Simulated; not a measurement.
Eight cases of atomisation energy of first-row species (electronic energies, kcal/mol), geometries: B3LYP-D3(BJ)/def2-TZVP. Functionals by the program in def2-TZVPD; columns hold the difference against the high level (AFQMC by cisd_afqmc): A = CCSD(T)/CBS(cc-pVTZ,cc-pVQZ) + [CCSDT(Q) - CCSD(T)]/cc-pVDZ + core + X2C; B = CCSD(T)/CBS(def2-TZVPP,def2-QZVPP) + [CCSDT(Q) - CCSD(T)]/def2-SVP. The cases were drawn at random from those of this class that have a high level and all functionals, leaving out states under which another spin lies or may lie. Left out are anions, K, Ca, elements past Kr, ionisation of Li, Na and Mg, pi-pi* triplets of linear molecules and other triplets made from a closed-shell parent. Runs that doubt their state, and full CI more than 15 mEh from coupled cluster, are set aside; a case stays where another high level and all functionals remain. AFQMC serves as high level only in triple zeta or larger, with a steady walk, a bar under 0.8 kcal/mol and agreement with other high levels or trials where they ran; where none ran, an unstable determinant or (outside 3d species) a high T1 diagnostic also bars it, so strongly correlated cases are thinned. No case was kept or dropped by the size of a functional's miss. Each difference is the functional minus the high level; affinities count positive where energy is released, gaps as the second state minus the first. Radicals and triplets start from unrestricted determinants; spin-orbit coupling is neglected. Cores are frozen in correlated methods. Rows without X2C or -DK are non-relativistic. CBS(X,Y): correlation extrapolated as X^-3, Hartree-Fock from the larger set. A bracket is a step between two methods taken in the basis named. The functionals are non-relativistic, so their misses hold any scalar relativity. '+ core + X2C': CCSD(T) terms for core correlation (cc-pwCVTZ) and scalar relativity (cc-pVTZ-DK). Where a partner has so few electrons that a lower coupled-cluster level is exact, that level stands in. The T1 diagnostic of C2H3O2 (CC([O])=O, doublet) reaches 0.048 in the sets run. The restricted determinant of Be ([Be], singlet) is unstable towards broken spin symmetry in at least one set run. The UHF reference of C2H4N ([CH2]N=C, doublet) is spin-contaminated (<S^2> up to 0.21 over the pure value in the sets run). The UHF reference of C2H2N3 ([c]1ncn[nH]1, doublet) is spin-contaminated (<S^2> up to 0.15 over the pure value in the sets run). The spin of C2H5Be ([Be][CH2]C, doublet) was assumed, and the state is the lowest solution found for it.

```csv
case,level,value
"C2H3O2 (SMILES CC([O])=O, doublet)",A,681.8
"C2F4 (1,1,2,2-tetrafluoroethene, SMILES FC(F)=C(F)F)",A,589.8
"C2H4N (SMILES [CH2]N=C, doublet)",A,634.7
"C2H2N3 (SMILES [c]1ncn[nH]1, doublet)",A,695.5
C3H6O (SMILES C1COC1),A,948.8
"C2H5Be (SMILES [Be][CH2]C, doublet)",B,647.5
C3H4N2 (SMILES c1cn[nH]c1),A,940.8
"C2H3O (SMILES O=[C]C, doublet)",A,582.7
```

Problem. Predict the difference of PBE, B3LYP, CAM-B3LYP for each case and sum up.

Solution. 
```json
[
 {"case": "C2H3O2 (SMILES CC([O])=O, doublet)", "PBE": "35.4", "B3LYP": "-1.0", "CAM-B3LYP": "0.9"},
 {"case": "C2F4 (1,1,2,2-tetrafluoroethene, SMILES FC(F)=C(F)F)", "PBE": "40.2", "B3LYP": "-6.9", "CAM-B3LYP": "3.0"},
 {"case": "C2H4N (SMILES [CH2]N=C, doublet)", "PBE": "22.7", "B3LYP": "4.1", "CAM-B3LYP": "5.6"},
 {"case": "C2H2N3 (SMILES [c]1ncn[nH]1, doublet)", "PBE": "53.7", "B3LYP": "4.1", "CAM-B3LYP": "7.7"},
 {"case": "C3H6O (SMILES C1COC1)", "PBE": "19.4", "B3LYP": "-8.9", "CAM-B3LYP": "-0.9"},
 {"case": "C2H5Be (SMILES [Be][CH2]C, doublet)", "PBE": "14.5", "B3LYP": "3.2", "CAM-B3LYP": "7.0"},
 {"case": "C3H4N2 (SMILES c1cn[nH]c1)", "PBE": "43.8", "B3LYP": "-1.5", "CAM-B3LYP": "3.9"},
 {"case": "C2H3O (SMILES O=[C]C, doublet)", "PBE": "20.4", "B3LYP": "-1.0", "CAM-B3LYP": "1.9"}
]
```
PBE: mean +31.3, mean absolute 31.3, median absolute 29.1, largest +53.7; B3LYP: mean -1.0, mean absolute 3.8, median absolute 3.6, largest -8.9; CAM-B3LYP: mean +3.6, mean absolute 3.9, median absolute 3.5, largest +7.7 kcal/mol. PBE lies above in 8 and below in 0 of the eight.
